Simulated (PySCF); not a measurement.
2p core levels of `N#CCP`

Compound: C₂H₄NP.
Atom-mapped SMILES: `[N:1]#[C:2][CH2:3][PH2:4]`

Theory: PySCF 2.14.0, delta-SCF UKS SCAN, pcX-2 on the ionised atom, pcseg-1 elsewhere, spin-free X2C. Binding energies are ΔSCF values: E(core-ionised, relaxed orbitals) − E(ground state) at a fixed geometry, referred to the vacuum level. The 2p values add to the ΔSCF energy of one spin-free hole a correction within the shell (spin–orbit coupling, ligand field). The splitting includes the ligand field, and 2p3/2 is the mean of two sublevels.

| atom | mean of the 2p shell (eV) | splitting (eV) |
| --- | --- | --- |
| P4 | 137.608 | 0.894 |

Question: Where do the two lines of each doublet lie?

Answer: 2p3/2 = mean − splitting/3 and 2p1/2 = mean + 2 × splitting/3:

```json
{"atom": "P4", "environment": "phosphine phosphorus", "2p3/2 (eV)": "137.31", "2p1/2 (eV)": "138.20"}
```

Question: What are the 1s binding energies of the same atoms?

Answer: P4 2150.87 eV.

Question: Which Kα1 and Kα2 emission energies and wavelengths follow?

Answer: The photon carries the difference of the 1s-hole and 2p-hole states, both at the ground state's geometry; λ = 12398.42 eV Å/E.

```
atom  Kα1 (eV)  Kα2 (eV)  λ(Kα1) (Å)  λ(Kα2) (Å)
  P4   2013.56   2012.67      6.1575      6.1602
```

Question: And the 1s levels of the other atoms?

Answer: C2 (nitrile carbon) 292.30 eV; C3 (sp3 carbon bound to phosphorus) 292.43 eV; N1 (nitrile nitrogen) 404.93 eV.

The structure is a single GFN2-xTB conformer in the gas phase; no vibrational or solvent corrections.

Shape of the structure used: `[N:1]#[C:2][CH2:3][PH2:4]`: H–P4–C3–C2 -46°, H–P4–C3–C2 46°.

The PySCF run behind this (8 atoms in its input) took 43 s (wall time) on one thread (processor not recorded).
